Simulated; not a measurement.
System: sum formula BOF$_{2}$, net charge 0, doublet state. It need not be the lowest isomer of its formula. SMILES: [O]B(F)F
Coordinates optimised at B3LYP-D3(BJ)/def2-TZVP:
```
B
F 1 1.3198
F 1 1.3198 2 121.32
O 1 1.3598 2 119.34 3 -180.00
```
Charge 0, spin multiplicity 2.


Quantity: enthalpy of formation at 298 K (from the atomisation energy, B3LYP-D3(BJ)/def2-TZVP harmonic zero-point and thermal terms from the program, and the atoms' enthalpies of formation in the G2/97 table, which holds older values for B and Si; no spin-orbit terms, and no core term in the frozen-core levels), in kcal/mol. Valence correlation only, unless marked. Open shells are spin-unrestricted. No spin-orbit coupling. Non-relativistic. The coupled-cluster limit lacks core correlation, which all-electron functionals hold. CBS marks a two-point X^-3 extrapolation of the correlation energy; Hartree-Fock from the larger set.

```json
[
 {"level": "BHLYP-D3(BJ)/def2-TZVPD", "program": "unnamed code + dftd3", "enthalpy of formation at 298 K (kcal/mol)": "-171.6"},
 {"level": "BHLYP-D4/def2-TZVPD", "program": "unnamed code + dftd4", "enthalpy of formation at 298 K (kcal/mol)": "-171.6"},
 {"level": "B2PLYP-D3(BJ)/def2-TZVPD", "program": "unnamed code + dftd3", "enthalpy of formation at 298 K (kcal/mol)": "-190.7"},
 {"level": "MP2/cc-pVTZ", "program": "unnamed code", "enthalpy of formation at 298 K (kcal/mol)": "-202.9"},
 {"level": "CCSD/cc-pVDZ", "program": "unnamed code", "enthalpy of formation at 298 K (kcal/mol)": "-148.4"},
 {"level": "CCSD(T)/aug-cc-pVTZ", "program": "unnamed code", "enthalpy of formation at 298 K (kcal/mol)": "-181.3"},
 {"level": "CCSD(T)/CBS(cc-pVTZ,cc-pVQZ)", "program": "unnamed code", "enthalpy of formation at 298 K (kcal/mol)": "-191.2"}
]
```
